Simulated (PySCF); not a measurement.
PySCF input (PW6B95/def2-TZVPD):

```python
from pyscf import gto, scf, dft

mol = gto.M(
    atom='''
    Na   -0.00000000   -0.00000000   -1.70764300
    Cl    0.00000000    0.00000000    1.10494547
    ''',
    basis='def2-tzvpd',
    charge=1,
    spin=1,
    symmetry='C2v',
    verbose=4,
)

mf = dft.UKS(mol, xc='pw6b95').density_fit(auxbasis='def2-universal-jkfit')
mf.grids.level = 3
mf.conv_tol = 1e-9
mf.max_cycle = 100
mf.max_memory = 1500
mf.kernel()
if not mf.converged:
    mf = mf.newton()
    mf.kernel(mf.make_rdm1())
mf.analyze()
```

From its output:

```
macro= 88  E= -622.768200698485  delta_E= 1.78889e-07  |g|= 0.000460221  2 KF 7 JK
macro= 89  E= -622.768200617947  delta_E= 8.05378e-08  |g|= 0.00053866  2 KF 6 JK
macro= 90  E= -622.768200574778  delta_E= 4.31687e-08  |g|= 0.0109041  2 KF 5 JK
macro= 91  E= -622.768200669572  delta_E= -9.47939e-08  |g|= 0.00337422  2 KF 6 JK
macro= 92  E= -622.768197102007  delta_E= 3.56757e-06  |g|= 0.0015951  2 KF 9 JK
macro= 93  E= -622.768185252046  delta_E= 1.185e-05  |g|= 0.00383307  2 KF 11 JK
macro= 94  E= -622.76818589227  delta_E= -6.40224e-07  |g|= 0.00907691  2 KF 7 JK
macro= 95  E= -622.768194773893  delta_E= -8.88162e-06  |g|= 0.00905864  2 KF 7 JK
macro= 96  E= -622.768197023029  delta_E= -2.24914e-06  |g|= 0.00230448  2 KF 8 JK
macro= 97  E= -622.768199657537  delta_E= -2.63451e-06  |g|= 0.00182803  2 KF 6 JK
macro= 98  E= -622.768200899326  delta_E= -1.24179e-06  |g|= 0.00117695  2 KF 9 JK
macro= 99  E= -622.768200944601  delta_E= -4.52751e-08  |g|= 0.000458746  1 KF 6 JK
Canonicalize SCF orbitals
macro X = 100  E=-622.768200944601  |g|= 0.000458746  total 202 KF 918 JK
SCF not converged.
SCF energy = -622.768200944601 after 100 cycles  <S^2> = 0.75284287  2S+1 = 2.0028408
**** SCF Summaries ****
Total Energy =                        -622.768200944601404
Nuclear Repulsion Energy =              35.183298053568421
One-electron Energy =                 -927.364333308932487
Two-electron Energy =                  269.412834310762719
Two-electron Coulomb Energy =          312.453301817299632
```

Convergence was not reached.
